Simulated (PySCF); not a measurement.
Predicted microwave data (PBE0/def2-SVPD in PySCF (dipole) on a GFN2-xTB geometry, gas phase) for one isomer of C5H7N:

```
Rotational constants : A = 8909, B = 3613, C = 2613 MHz
Dipole components    : |μa| = 2.16 D, |μb| = 0.00 D, |μc| = 0.01 D
Inertial defect      : -3.19 u·Å²
κ                    : -0.68
```

Problem. Which structure is it? (One computed conformer of each.)
A. `[CH2:1]=[CH:2][CH2:3][CH2:4][C:5]#[N:6]` with C1–C2–C3–C4 -117°, C2–C3–C4–C5 -63°
B. `[CH2:1]=[C:2]([CH3:3])[C@H:4]1[CH:5]=[N:6]1` with C1–C2–C4–C5 153°
C. `Cn1cccc1`

Solution. C. It is Cn1cccc1, an asymmetric top, point group Cs. The candidates at the same level (rigid rotor, commonest isotopes):

| SMILES | A (MHz) | B (MHz) | C (MHz) | μa (D) | μb (D) | μc (D) | Δ (u·Å²) | point group | rotor |
| --- | --- | --- | --- | --- | --- | --- | --- | --- | --- |
| C=CCCC#N | 8338 | 2007 | 1749 | 2.75 | 2.79 | 0.53 | -23.50 | C1 | near-prolate asymmetric top |
| Cn1cccc1 | 8909 | 3613 | 2613 | 2.16 | 0.00 | 0.01 | -3.19 | Cs | asymmetric top |
| C=C(C)[C@H]1C=N1 | 7316 | 2945 | 2376 | 0.05 | 0.10 | 2.09 | -27.93 | C1 | asymmetric top |

`C=C(C)[C@H]1C=N1` has B 18 % too low; `C=CCCC#N` has B 44 % too low. In the right answer the mirror of this Cs structure is the ac plane, so μb vanishes by symmetry. No structure here is proved a minimum.

Cost: 3 timed runs behind this (TDDFT PBE0/def2-SVPD; inputs of 13 atoms) needed 26 to 44 s of wall time each, on one thread of Intel Xeon Platinum 8259CL or Intel Xeon at 2.5 GHz (where recorded). Some hosts were shared, so the times are rough.
